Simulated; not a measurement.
Molecular dynamics of H3NOSi

Input:

```yaml
crystal:
  periodic: [false, false, false]
  atoms:
    - { symbol: "N", position_ang: [-1.367205, -0.531957, -0.279903] }
    - { symbol: Si, position_ang: [-0.060572, 0.339809, -0.683766] }
    - { symbol: O, position_ang: [0.950035, 0.62446, 0.835944] }
    - { symbol: H, position_ang: [-2.073771, -0.851929, -0.952707] }
    - { symbol: H, position_ang: [1.551021, 0.552314, -0.391485] }
    - { symbol: H, position_ang: [1.000482, -0.132687, 1.471926] }
basis:
  gaussian: { orbitals: def2-SVP }
hamiltonian:
  xc: pbe
md:
  timestep: 0.5
  n_steps: 200
  ensemble: nve
  temperature: 100.0
  initial_velocities: maxwell_boltzmann
  seed: 7784
```

Run as:

```bash
$ dft run input.yaml --threads 1 --pin off --max-ram 2048MiB --backend cpu --events-out ev --progress --plain --runs-dir out
```

It starts at the highest image of a converged band. Of that band: Neighbouring images differ by up to 1.3 eV, so the band resolves the path poorly. A vibrational analysis at the climbing image gives one clearly imaginary mode, 1331i cm⁻¹: a first-order saddle point.

Output, in part (one step line in 3, the closing report, with atoms numbered from 0):

```
md step     0: t =     0.00 fs  T =   100.0 K  F+E_penalty+E_count = -11447.87684936 eV  E_kin = 0.051704 eV  conserved = -11447.82514536 eV  (29 SCF iters)
md step     3: t =     1.50 fs  T =    89.3 K  F+E_penalty+E_count = -11447.87115852 eV  E_kin = 0.046153 eV  conserved = -11447.82500518 eV  (30 SCF iters)
md step     6: t =     3.00 fs  T =    83.8 K  F+E_penalty+E_count = -11447.86828067 eV  E_kin = 0.043325 eV  conserved = -11447.82495557 eV  (30 SCF iters)
md step     9: t =     4.50 fs  T =    95.1 K  F+E_penalty+E_count = -11447.87425066 eV  E_kin = 0.049169 eV  conserved = -11447.82508215 eV  (29 SCF iters)
md step    12: t =     6.00 fs  T =   100.9 K  F+E_penalty+E_count = -11447.87713148 eV  E_kin = 0.052173 eV  conserved = -11447.82495878 eV  (29 SCF iters)
md step    15: t =     7.50 fs  T =   131.2 K  F+E_penalty+E_count = -11447.89260776 eV  E_kin = 0.067816 eV  conserved = -11447.82479173 eV  (29 SCF iters)
md step    18: t =     9.00 fs  T =   223.7 K  F+E_penalty+E_count = -11447.94053065 eV  E_kin = 0.115662 eV  conserved = -11447.82486880 eV  (30 SCF iters)
md step    21: t =    10.50 fs  T =   375.6 K  F+E_penalty+E_count = -11448.01884647 eV  E_kin = 0.194198 eV  conserved = -11447.82464814 eV  (30 SCF iters)
md step    24: t =    12.00 fs  T =   643.0 K  F+E_penalty+E_count = -11448.15686990 eV  E_kin = 0.332440 eV  conserved = -11447.82442998 eV  (30 SCF iters)
md step    27: t =    13.50 fs  T =  1085.7 K  F+E_penalty+E_count = -11448.38593568 eV  E_kin = 0.561343 eV  conserved = -11447.82459233 eV  (30 SCF iters)
md step    30: t =    15.00 fs  T =  1685.6 K  F+E_penalty+E_count = -11448.69636138 eV  E_kin = 0.871545 eV  conserved = -11447.82481614 eV  (29 SCF iters)
md step    33: t =    16.50 fs  T =  2404.8 K  F+E_penalty+E_count = -11449.06864745 eV  E_kin = 1.243356 eV  conserved = -11447.82529178 eV  (29 SCF iters)
md step    36: t =    18.00 fs  T =  3138.0 K  F+E_penalty+E_count = -11449.44889743 eV  E_kin = 1.622478 eV  conserved = -11447.82641979 eV  (28 SCF iters)
md step    39: t =    19.50 fs  T =  3662.6 K  F+E_penalty+E_count = -11449.72071988 eV  E_kin = 1.893729 eV  conserved = -11447.82699059 eV  (27 SCF iters)
md step    42: t =    21.00 fs  T =  3869.9 K  F+E_penalty+E_count = -11449.82777591 eV  E_kin = 2.000868 eV  conserved = -11447.82690788 eV  (29 SCF iters)
md step    45: t =    22.50 fs  T =  3794.0 K  F+E_penalty+E_count = -11449.78836881 eV  E_kin = 1.961656 eV  conserved = -11447.82671305 eV  (28 SCF iters)
md step    48: t =    24.00 fs  T =  3497.0 K  F+E_penalty+E_count = -11449.63430929 eV  E_kin = 1.808087 eV  conserved = -11447.82622264 eV  (28 SCF iters)
md step    51: t =    25.50 fs  T =  3096.8 K  F+E_penalty+E_count = -11449.42683579 eV  E_kin = 1.601187 eV  conserved = -11447.82564859 eV  (28 SCF iters)
md step    54: t =    27.00 fs  T =  2724.8 K  F+E_penalty+E_count = -11449.23434591 eV  E_kin = 1.408844 eV  conserved = -11447.82550221 eV  (28 SCF iters)
md step    57: t =    28.50 fs  T =  2435.0 K  F+E_penalty+E_count = -11449.08432383 eV  E_kin = 1.259004 eV  conserved = -11447.82531976 eV  (28 SCF iters)
md step    60: t =    30.00 fs  T =  2266.9 K  F+E_penalty+E_count = -11448.99752508 eV  E_kin = 1.172092 eV  conserved = -11447.82543300 eV  (28 SCF iters)
md step    63: t =    31.50 fs  T =  2174.9 K  F+E_penalty+E_count = -11448.95065046 eV  E_kin = 1.124524 eV  conserved = -11447.82612663 eV  (28 SCF iters)
md step    66: t =    33.00 fs  T =  1987.6 K  F+E_penalty+E_count = -11448.85388096 eV  E_kin = 1.027655 eV  conserved = -11447.82622644 eV  (28 SCF iters)
md step    69: t =    34.50 fs  T =  1701.4 K  F+E_penalty+E_count = -11448.70421520 eV  E_kin = 0.879709 eV  conserved = -11447.82450593 eV  (29 SCF iters)
md step    72: t =    36.00 fs  T =  1678.3 K  F+E_penalty+E_count = -11448.69193360 eV  E_kin = 0.867734 eV  conserved = -11447.82419982 eV  (28 SCF iters)
md step    75: t =    37.50 fs  T =  1971.4 K  F+E_penalty+E_count = -11448.84555187 eV  E_kin = 1.019300 eV  conserved = -11447.82625231 eV  (28 SCF iters)
md step    78: t =    39.00 fs  T =  2154.9 K  F+E_penalty+E_count = -11448.94088893 eV  E_kin = 1.114164 eV  conserved = -11447.82672507 eV  (28 SCF iters)
md step    81: t =    40.50 fs  T =  2084.5 K  F+E_penalty+E_count = -11448.90383794 eV  E_kin = 1.077762 eV  conserved = -11447.82607579 eV  (29 SCF iters)
md step    84: t =    42.00 fs  T =  1897.3 K  F+E_penalty+E_count = -11448.80655183 eV  E_kin = 0.980992 eV  conserved = -11447.82555974 eV  (30 SCF iters)
md step    87: t =    43.50 fs  T =  1728.2 K  F+E_penalty+E_count = -11448.71869237 eV  E_kin = 0.893530 eV  conserved = -11447.82516260 eV  (30 SCF iters)
md step    90: t =    45.00 fs  T =  1673.9 K  F+E_penalty+E_count = -11448.69054307 eV  E_kin = 0.865498 eV  conserved = -11447.82504459 eV  (31 SCF iters)
md step    93: t =    46.50 fs  T =  1765.6 K  F+E_penalty+E_count = -11448.73806893 eV  E_kin = 0.912878 eV  conserved = -11447.82519129 eV  (30 SCF iters)
md step    96: t =    48.00 fs  T =  1970.9 K  F+E_penalty+E_count = -11448.84450715 eV  E_kin = 1.019043 eV  conserved = -11447.82546384 eV  (30 SCF iters)
md step    99: t =    49.50 fs  T =  2209.1 K  F+E_penalty+E_count = -11448.96842437 eV  E_kin = 1.142189 eV  conserved = -11447.82623506 eV  (30 SCF iters)
md step   102: t =    51.00 fs  T =  2290.4 K  F+E_penalty+E_count = -11449.01108128 eV  E_kin = 1.184238 eV  conserved = -11447.82684340 eV  (29 SCF iters)
md step   105: t =    52.50 fs  T =  2111.8 K  F+E_penalty+E_count = -11448.91716082 eV  E_kin = 1.091872 eV  conserved = -11447.82528871 eV  (29 SCF iters)
md step   108: t =    54.00 fs  T =  2029.9 K  F+E_penalty+E_count = -11448.87340148 eV  E_kin = 1.049526 eV  conserved = -11447.82387545 eV  (29 SCF iters)
md step   111: t =    55.50 fs  T =  2324.5 K  F+E_penalty+E_count = -11449.02759861 eV  E_kin = 1.201859 eV  conserved = -11447.82573994 eV  (29 SCF iters)
md step   114: t =    57.00 fs  T =  2634.6 K  F+E_penalty+E_count = -11449.18886854 eV  E_kin = 1.362183 eV  conserved = -11447.82668528 eV  (29 SCF iters)
md step   117: t =    58.50 fs  T =  2720.9 K  F+E_penalty+E_count = -11449.23303498 eV  E_kin = 1.406839 eV  conserved = -11447.82619614 eV  (27 SCF iters)
md step   120: t =    60.00 fs  T =  2677.1 K  F+E_penalty+E_count = -11449.20987143 eV  E_kin = 1.384190 eV  conserved = -11447.82568181 eV  (29 SCF iters)
md step   123: t =    61.50 fs  T =  2639.7 K  F+E_penalty+E_count = -11449.19013815 eV  E_kin = 1.364848 eV  conserved = -11447.82529064 eV  (29 SCF iters)
md step   126: t =    63.00 fs  T =  2707.8 K  F+E_penalty+E_count = -11449.22536474 eV  E_kin = 1.400050 eV  conserved = -11447.82531453 eV  (29 SCF iters)
md step   129: t =    64.50 fs  T =  2890.3 K  F+E_penalty+E_count = -11449.31986473 eV  E_kin = 1.494380 eV  conserved = -11447.82548475 eV  (28 SCF iters)
md step   132: t =    66.00 fs  T =  3156.9 K  F+E_penalty+E_count = -11449.45794403 eV  E_kin = 1.632267 eV  conserved = -11447.82567730 eV  (28 SCF iters)
md step   135: t =    67.50 fs  T =  3455.9 K  F+E_penalty+E_count = -11449.61325417 eV  E_kin = 1.786863 eV  conserved = -11447.82639087 eV  (28 SCF iters)
md step   138: t =    69.00 fs  T =  3605.4 K  F+E_penalty+E_count = -11449.69169077 eV  E_kin = 1.864131 eV  conserved = -11447.82755968 eV  (27 SCF iters)
md step   141: t =    70.50 fs  T =  3324.6 K  F+E_penalty+E_count = -11449.54690785 eV  E_kin = 1.718967 eV  conserved = -11447.82794098 eV  (27 SCF iters)
md step   144: t =    72.00 fs  T =  2554.4 K  F+E_penalty+E_count = -11449.14648244 eV  E_kin = 1.320750 eV  conserved = -11447.82573221 eV  (28 SCF iters)
md step   147: t =    73.50 fs  T =  1789.4 K  F+E_penalty+E_count = -11448.74892297 eV  E_kin = 0.925211 eV  conserved = -11447.82371225 eV  (28 SCF iters)
md step   150: t =    75.00 fs  T =  1459.5 K  F+E_penalty+E_count = -11448.57964514 eV  E_kin = 0.754637 eV  conserved = -11447.82500829 eV  (29 SCF iters)
md step   153: t =    76.50 fs  T =  1325.6 K  F+E_penalty+E_count = -11448.51121742 eV  E_kin = 0.685410 eV  conserved = -11447.82580746 eV  (29 SCF iters)
md step   156: t =    78.00 fs  T =  1158.3 K  F+E_penalty+E_count = -11448.42436805 eV  E_kin = 0.598885 eV  conserved = -11447.82548322 eV  (30 SCF iters)
md step   159: t =    79.50 fs  T =   998.0 K  F+E_penalty+E_count = -11448.34099063 eV  E_kin = 0.516028 eV  conserved = -11447.82496259 eV  (30 SCF iters)
md step   162: t =    81.00 fs  T =   963.5 K  F+E_penalty+E_count = -11448.32288764 eV  E_kin = 0.498154 eV  conserved = -11447.82473388 eV  (29 SCF iters)
md step   165: t =    82.50 fs  T =  1113.6 K  F+E_penalty+E_count = -11448.40063101 eV  E_kin = 0.575782 eV  conserved = -11447.82484938 eV  (29 SCF iters)
md step   168: t =    84.00 fs  T =  1421.1 K  F+E_penalty+E_count = -11448.55999643 eV  E_kin = 0.734784 eV  conserved = -11447.82521284 eV  (30 SCF iters)
md step   171: t =    85.50 fs  T =  1785.3 K  F+E_penalty+E_count = -11448.74906396 eV  E_kin = 0.923075 eV  conserved = -11447.82598879 eV  (30 SCF iters)
md step   174: t =    87.00 fs  T =  2034.3 K  F+E_penalty+E_count = -11448.87797111 eV  E_kin = 1.051833 eV  conserved = -11447.82613769 eV  (29 SCF iters)
md step   177: t =    88.50 fs  T =  2185.0 K  F+E_penalty+E_count = -11448.95434272 eV  E_kin = 1.129737 eV  conserved = -11447.82460603 eV  (29 SCF iters)
md step   180: t =    90.00 fs  T =  2552.5 K  F+E_penalty+E_count = -11449.14502377 eV  E_kin = 1.319766 eV  conserved = -11447.82525742 eV  (29 SCF iters)
md step   183: t =    91.50 fs  T =  3004.4 K  F+E_penalty+E_count = -11449.38070199 eV  E_kin = 1.553418 eV  conserved = -11447.82728359 eV  (29 SCF iters)
md step   186: t =    93.00 fs  T =  3123.4 K  F+E_penalty+E_count = -11449.44187293 eV  E_kin = 1.614926 eV  conserved = -11447.82694646 eV  (29 SCF iters)
md step   189: t =    94.50 fs  T =  2954.8 K  F+E_penalty+E_count = -11449.35372772 eV  E_kin = 1.527744 eV  conserved = -11447.82598361 eV  (29 SCF iters)
md step   192: t =    96.00 fs  T =  2730.2 K  F+E_penalty+E_count = -11449.23716047 eV  E_kin = 1.411620 eV  conserved = -11447.82554042 eV  (28 SCF iters)
md step   195: t =    97.50 fs  T =  2577.1 K  F+E_penalty+E_count = -11449.15772074 eV  E_kin = 1.332447 eV  conserved = -11447.82527361 eV  (29 SCF iters)
md step   198: t =    99.00 fs  T =  2562.2 K  F+E_penalty+E_count = -11449.15001058 eV  E_kin = 1.324750 eV  conserved = -11447.82526066 eV  (29 SCF iters)
md step   200: t =   100.00 fs  T =  2631.6 K  F+E_penalty+E_count = -11449.18617103 eV  E_kin = 1.360657 eV  conserved = -11447.82551389 eV  (27 SCF iters)
Total energy: -11449.18619891 eV, -420.7498322730 hartree
Atom 0 at    -1.401043    -0.644707    -0.675424 Å, force     0.012856     1.153353     1.042241 eV/Å
Atom 1 at    -0.046705     0.269770    -0.516156 Å, force     4.443521     0.932250     0.135205 eV/Å
Atom 2 at     0.947667     0.782296     0.873835 Å, force    -1.318192    -0.370956    -1.650909 eV/Å
Atom 3 at    -1.724393    -0.298534     0.290770 Å, force    -0.568134    -0.966472    -0.534833 eV/Å
Atom 4 at     1.235091     0.693374    -1.567008 Å, force    -2.165489    -0.607559     0.862174 eV/Å
Atom 5 at     1.088485     0.185856     1.628677 Å, force    -0.404562    -0.140616     0.146121 eV/Å
Dipole moment:     0.203544     0.068103     0.395016 e Å
```

The run went to its last step. The conserved energy stayed within 0.48 meV per atom of its start (net change -0.061 meV per atom), so the integration is sound. The system heated up, since it started high on the potential surface and ran downhill. A run of 0.1 ps of so small a system gives no equilibrium averages. The orbitals stay closed-shell, which can raise the energy where a bond breaks towards radicals; this wasn't checked here.

The step under study would form O3–H5 and break Si2–H5. These pairs go: O3–H5 1.37 → 2.46 Å, Si2–H5 1.65 → 1.71 Å. In the last frame they stand as before the step (other bonds may differ from the relaxed reactants and products). These pairs come and go: their bonding changes 4 times, last at 67 of 100 fs, so the outcome isn't settled. It ends as one piece, H3NOSi. Pairs count as bonded within 1.25 times the sum of covalent radii (0.12 Å more for H–H).

Last frame:

```xyz
6
Properties=species:S:1:pos:R:3
N -1.401 -0.645 -0.675
Si -0.047 0.270 -0.516
O 0.948 0.782 0.874
H -1.724 -0.298 0.291
H 1.235 0.693 -1.567
H 1.089 0.186 1.629
```

Time of the run: 3.7 min on 1 thread of Arm Neoverse V2, with other jobs on the host, peak memory 0.11 GiB.
